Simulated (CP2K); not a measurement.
**XLYP-D3(BJ)/ccGRB-D (core potential, ngrids 5, three body dispersion yes) run of HNO2 (nitrous acid)**

What is the energy difference between two shapes of HNO2 (nitrous acid) at XLYP-D3(BJ)/ccGRB-D (core potential, ngrids 5, three body dispersion yes)? 

Program for the calculation: CP2K 2026.2.

3 further runs of the same task are left out: 1 that didn't finish, 2 set aside as unsound or not needed.

## (1) The structure to begin with

The species is HNO2 (4 atoms), meant as a singlet with charge 0. As SMILES, `O=NO`. The shape is that of a GFN2-xTB optimisation.

Bond lengths: O1–N2 1.181 Å, N2–O3 1.392 Å, O3–H4 0.968 Å. Angles: O1–N2–O3 113.7°, N2–O3–H4 106.9°.

## (2) Energy and gradient at XLYP-D3(BJ)/ccGRB-D (core potential, ngrids 5, three body dispersion yes)

The input, qs.inp:

```
&GLOBAL
  PROJECT_NAME qs
  RUN_TYPE ENERGY_FORCE
  PRINT_LEVEL MEDIUM
&END GLOBAL

&FORCE_EVAL
  METHOD Quickstep
  &DFT
    BASIS_SET_FILE_NAME BASIS_ccGRB_UZH
    POTENTIAL_FILE_NAME POTENTIAL_UZH
    CHARGE 0
    MULTIPLICITY 1
    &QS
      METHOD GPW
      EPS_DEFAULT 1.0E-10
    &END QS
    # real-space grids
    &MGRID
      CUTOFF 500
      REL_CUTOFF 50
      NGRIDS 5
    &END MGRID
    &POISSON
      PERIODIC NONE
      POISSON_SOLVER WAVELET
    &END POISSON
    # self-consistent field
    &SCF
      SCF_GUESS ATOMIC
      EPS_SCF 1.0E-06
      MAX_SCF 80
      ADDED_MOS 3
      &DIAGONALIZATION
        ALGORITHM STANDARD
      &END DIAGONALIZATION
      &MIXING
        METHOD DIRECT_P_MIXING
        ALPHA 0.4
      &END MIXING
    &END SCF
    # functional
    &XC
      &XC_FUNCTIONAL
        &GGA_XC_XLYP
        &END GGA_XC_XLYP
      &END XC_FUNCTIONAL
      &VDW_POTENTIAL
        POTENTIAL_TYPE PAIR_POTENTIAL
        &PAIR_POTENTIAL
          TYPE DFTD3(BJ)
          PARAMETER_FILE_NAME dftd3.dat
          REFERENCE_FUNCTIONAL XLYP
          R_CUTOFF 15
          CALCULATE_C9_TERM T
        &END PAIR_POTENTIAL
      &END VDW_POTENTIAL
    &END XC
    &PRINT
      &MOMENTS
        PERIODIC F
        REFERENCE COM
        MAX_MOMENT 1
      &END MOMENTS
      &MO ON
        ENERGIES T
        OCCUPATION_NUMBERS T
        NDIGITS 6
        &EACH
          QS_SCF 0
        &END EACH
        ADD_LAST NUMERIC
      &END MO
      &HIRSHFELD OFF
      &END HIRSHFELD
    &END PRINT
  &END DFT
  # structure
  &SUBSYS
    # box in angstrom
    &CELL
      ABC [angstrom] 9.8 9.8 9.8
      PERIODIC NONE
    &END CELL
    &COORD
      O      0.424700     0.045690     1.471310
      N      0.319310    -0.411420     0.387280
      O     -0.357270     0.415910    -0.505360
      H     -0.386730    -0.050180    -1.353230
    &END COORD
    &TOPOLOGY
      &CENTER_COORDINATES
      &END CENTER_COORDINATES
    &END TOPOLOGY
    &KIND O
      BASIS_SET ccGRB-D-q6
      POTENTIAL GTH-SCAN-q6
    &END KIND
    &KIND N
      BASIS_SET ccGRB-D-q5
      POTENTIAL GTH-SCAN-q5
    &END KIND
    &KIND H
      BASIS_SET ccGRB-D-q1
      POTENTIAL GTH-SCAN-q1
    &END KIND
  &END SUBSYS
  # extra output
  &PRINT
    &FORCES ON
    &END FORCES
  &END PRINT
&END FORCE_EVAL
```

Launch:

```
OMP_NUM_THREADS=1 cp2k.psmp -i qs.inp > qs.out 2>&1
```

The program printed:

```text
CP2K| version string:                                       CP2K version 2026.2
[...]
 GLOBAL| Method name                                                        CP2K
[...]
 GLOBAL| Run type                                                   ENERGY_FORCE
[...]
 DFT| Spin restricted Kohn-Sham (RKS) calculation                            RKS
 DFT| Multiplicity                                                             1
[...]
 DFT| Charge                                                                   0
[...]
 FUNCTIONAL| GGA_XC_XLYP:
[...]
 QS| Method:                                                                 GPW
[...]
 QS| Density cutoff [a.u.]:                                                250.0
[...]
 QS| Relative density cutoff [a.u.]:                                        25.0
[...]
                             - Atoms:                                          4
[...]
                             - Spherical basis functions:                     44
[...]
 Number of electrons:                                                         18
[...]
     1 P_Mix/Diag. 0.40E+00    4.0     0.66177212       -42.4515802173 -4.25E+01
[...]
    17 DIIS/Diag.  0.72E-06    3.1     0.00000075       -42.4020554310 -2.98E-12
  *** SCF run converged in    17 steps ***
[...]
  Overlap energy of the core charge distribution:               0.00000004495857
  Self energy of the core charge distribution:               -110.68295503336098
  Core Hamiltonian energy:                                     31.37149220873837
  Hartree energy:                                              46.66879221865435
  Exchange-correlation energy:                                 -9.75610895834432
  Dispersion energy:                                           -0.00327591165432
  Total energy:                                               -42.40205543100832
[...]
                     Mulliken Population Analysis
 #  Atom  Element  Kind  Atomic population                           Net charge
       1     O        1          6.131064                             -0.131064
       2     N        2          4.877342                              0.122658
       3     O        1          6.157758                             -0.157758
       4     H        3          0.833836                              0.166164
 # Total charge                             18.000000                 -0.000000
[...]
  Dipole moment [Debye]
    X= -0.3849349E+00 Y= -0.5725295E+00 Z= -0.2188252E+01  Total=      2.2944309
 ENERGY| Total FORCE_EVAL ( QS ) energy [hartree]            -42.402055431008449
 FORCES| Atomic forces [hartree/bohr]
 FORCES|   Atom     x               y               z               |f|
 FORCES|      1  9.60043147E-03  3.11355639E-02  6.45785106E-02   7.23323970E-02
 FORCES|      2  1.68140297E-02 -6.47926820E-02 -4.88733341E-02   8.28818799E-02
 FORCES|      3 -2.04853779E-02  5.57746869E-02  1.47797976E-02   6.12283335E-02
 FORCES|      4  3.13885980E-03 -2.39091408E-02 -2.81855455E-02   3.70934554E-02
 FORCES| Sum     9.06794306E-03 -1.79157200E-03  2.29942865E-03
 FORCES| Total atomic force                                       9.52495111E-03
[...]
```

It took 60 s on 1 thread of Intel Xeon Platinum 8488C (Sapphire Rapids), shared host; peak memory 0.97 GiB.

## (3) The distorted shape at the same level

The input, mol.inp:

```
&GLOBAL
   PROJECT mol
   RUN_TYPE ENERGY_FORCE
   PRINT_LEVEL MEDIUM
&END GLOBAL
&FORCE_EVAL
   METHOD QUICKSTEP
   &DFT
      BASIS_SET_FILE_NAME BASIS_ccGRB_UZH
      POTENTIAL_FILE_NAME POTENTIAL_UZH
      ! Quickstep
      &QS
         METHOD GPW
         EPS_DEFAULT 1.0E-10
      &END QS
      ! plane-wave cutoff in Ry
      &MGRID
         CUTOFF 500
         REL_CUTOFF 50
         NGRIDS 5
      &END MGRID
      &POISSON
         PERIODIC NONE
         POISSON_SOLVER WAVELET
      &END POISSON
      ! SCF settings
      &SCF
         SCF_GUESS ATOMIC
         EPS_SCF 1.0E-06
         MAX_SCF 40
         &OT
            MINIMIZER CG
            PRECONDITIONER FULL_SINGLE_INVERSE
         &END OT
         &OUTER_SCF
            EPS_SCF 1.0E-06
            MAX_SCF 10
         &END OUTER_SCF
      &END SCF
      &XC
         &XC_FUNCTIONAL
            &GGA_XC_XLYP
            &END GGA_XC_XLYP
         &END XC_FUNCTIONAL
         &VDW_POTENTIAL
            POTENTIAL_TYPE PAIR_POTENTIAL
            &PAIR_POTENTIAL
               TYPE DFTD3(BJ)
               PARAMETER_FILE_NAME dftd3.dat
               REFERENCE_FUNCTIONAL XLYP
               R_CUTOFF 15
               CALCULATE_C9_TERM T
            &END PAIR_POTENTIAL
         &END VDW_POTENTIAL
      &END XC
      ! extra output
      &PRINT
         &MOMENTS
            PERIODIC F
            REFERENCE COM
            MAX_MOMENT 1
         &END MOMENTS
         &MO_CUBES
            NLUMO 3
            NHOMO -1
            WRITE_CUBE F
         &END MO_CUBES
         &HIRSHFELD OFF
         &END HIRSHFELD
      &END PRINT
   &END DFT
   ! atoms, cell and kinds
   &SUBSYS
      &CELL
         ABC 9.7 9.7 9.7
         PERIODIC NONE
      &END CELL
      &COORD
         O      0.421091     0.178385     1.460520
         N      0.270693    -0.487055     0.331277
         O     -0.291034     0.406064    -0.528495
         H     -0.579170    -0.121945    -1.236237
      &END COORD
      &TOPOLOGY
         &CENTER_COORDINATES
         &END CENTER_COORDINATES
      &END TOPOLOGY
      &KIND O
         BASIS_SET ccGRB-D-q6
         POTENTIAL GTH-SCAN-q6
      &END KIND
      &KIND N
         BASIS_SET ccGRB-D-q5
         POTENTIAL GTH-SCAN-q5
      &END KIND
      &KIND H
         BASIS_SET ccGRB-D-q1
         POTENTIAL GTH-SCAN-q1
      &END KIND
   &END SUBSYS
   &PRINT
      &FORCES ON
      &END FORCES
   &END PRINT
&END FORCE_EVAL
```

Launch:

```
OMP_NUM_THREADS=1 cp2k.psmp -i mol.inp > mol.out 2>&1
```

The program printed, cut to the lines that bear on the results:

```text
CP2K| version string:                                       CP2K version 2026.2
[...]
 GLOBAL| Method name                                                        CP2K
[...]
 GLOBAL| Run type                                                   ENERGY_FORCE
[...]
 DFT| Spin restricted Kohn-Sham (RKS) calculation                            RKS
 DFT| Multiplicity                                                             1
[...]
 DFT| Charge                                                                   0
[...]
 FUNCTIONAL| GGA_XC_XLYP:
[...]
 QS| Method:                                                                 GPW
[...]
 QS| Density cutoff [a.u.]:                                                250.0
[...]
 QS| Relative density cutoff [a.u.]:                                        25.0
[...]
                             - Atoms:                                          4
[...]
                             - Spherical basis functions:                     44
[...]
 Number of electrons:                                                         18
[...]
     1 OT CG       0.80E-01    4.0     0.19828676       -40.9819930401 -4.10E+01
[...]
     3 OT CG       0.86E-01    3.2     0.00000070       -42.3881773885 -5.18E-11
  *** SCF run converged in     3 steps ***
[...]
  Overlap energy of the core charge distribution:               0.00000007061484
  Self energy of the core charge distribution:               -110.68295503336098
  Core Hamiltonian energy:                                     31.14477109826824
  Hartree energy:                                              46.84916728100566
  Exchange-correlation energy:                                 -9.69586721872049
  Dispersion energy:                                           -0.00329358628860
  Total energy:                                               -42.38817738848133
[...]
                     Mulliken Population Analysis
 #  Atom  Element  Kind  Atomic population                           Net charge
       1     O        1          6.211296                             -0.211296
       2     N        2          4.866030                              0.133970
       3     O        1          6.083316                             -0.083316
[...]
  Dipole moment [Debye]
    X= -0.9893029E+00 Y= -0.7770465E+00 Z= -0.2677128E+01  Total=      2.9579612
[...]
 HOMO - LUMO gap [eV] :    2.522234
 ENERGY| Total FORCE_EVAL ( QS ) energy [hartree]            -42.388177388486461
[...]
```

It took 3.8 min on 1 thread of Intel Xeon Platinum 8488C (Sapphire Rapids), shared host; peak memory 0.96 GiB.

## (4) Summary of results

At XLYP-D3(BJ)/ccGRB-D (core potential, ngrids 5, three body dispersion yes):

```
                                 quantity         value
                first shape: total energy  -42.40206 Eh
               first shape: dipole moment        2.29 D
                 first shape: HOMO energy      -6.26 eV
                 first shape: LUMO energy      -3.25 eV
               first shape: HOMO–LUMO gap       3.01 eV
           first shape: dispersion energy  -8.60 kJ/mol
            distorted shape: total energy  -42.38818 Eh
           distorted shape: dipole moment        2.96 D
             distorted shape: HOMO energy      -6.61 eV
             distorted shape: LUMO energy      -4.09 eV
           distorted shape: HOMO–LUMO gap       2.52 eV
       distorted shape: dispersion energy  -8.65 kJ/mol
distorted shape: largest force on an atom    5.523 eV/Å
   energy change with the atoms displaced      0.378 eV
```

**Reading.** With the atoms displaced the energy rises by 0.38 eV (8.7 kcal/mol). The first shape isn't relaxed at this level, so the change isn't measured from a minimum.
